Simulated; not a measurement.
## Which method gave which barrier?

Saddle point of C₂H₂F₄, closed shell (C₂H₂F₄ (FC(F)C(F)F) → C₂HF₃ (FC=C(F)F) + HF; bonds formed: F1–H8; bonds broken: F1–C2, C5–H8), PBE0-D4/def2-TZVP structure:

```json
{"atom": "F1", "x (Å)": "-1.6226", "y (Å)": "-0.4815", "z (Å)": "0.5616"}
{"atom": "C2", "x (Å)": "0.1180", "y (Å)": "-0.6543", "z (Å)": "-0.3121"}
{"atom": "H3", "x (Å)": "-0.3877", "y (Å)": "-0.9440", "z (Å)": "-1.2253"}
{"atom": "F4", "x (Å)": "0.6230", "y (Å)": "-1.6034", "z (Å)": "0.3956"}
{"atom": "C5", "x (Å)": "0.3737", "y (Å)": "0.6977", "z (Å)": "0.0492"}
{"atom": "F6", "x (Å)": "1.3856", "y (Å)": "0.9286", "z (Å)": "0.8874"}
{"atom": "F7", "x (Å)": "0.3641", "y (Å)": "1.5871", "z (Å)": "-0.9534"}
{"atom": "H8", "x (Å)": "-0.8541", "y (Å)": "0.4698", "z (Å)": "0.5971"}
```

Program: an electronic-structure code. Basis: def2-TZVPP, with def2-QZVPP for the basis limit. Cores are frozen in the correlated methods. Extrapolation: Hartree–Fock as exp(−7.88 √X), correlation as X^−2.97. Four methods, as single points on the PBE0-D4 structures, gave these electronic barriers from the start structure: 70.61, 78.48, 87.59, 104.38 kcal/mol.

Problem. The methods were, in alphabetical order, CCSD(T), HF, r2SCAN-D4, SPW92. Which gave which? (Judge from chemistry; the calculation decides.)

Solution. The calculation gives: SPW92 70.61; r2SCAN-D4 78.48; CCSD(T) 87.59; HF 104.38 kcal/mol. For comparison, CCSD(T) at an estimated basis limit (MP2 extrapolated from triple and quadruple zeta, plus CCSD(T) − MP2 in triple zeta) gives 86.49 kcal/mol.

The T1 diagnostic stays at or below 0.020.

For scale, one of the runs: CCSD(T)/def2-TZVPP, 214 basis functions, launched by `dft run in.yaml --threads 4 --pin off --events-out ev --progress --plain --max-ram 9574MiB`. Hardware: 4 CPU threads of an Arm Neoverse V1, shared host. Wall time 2.8 min; peak host memory 3.7 GiB.
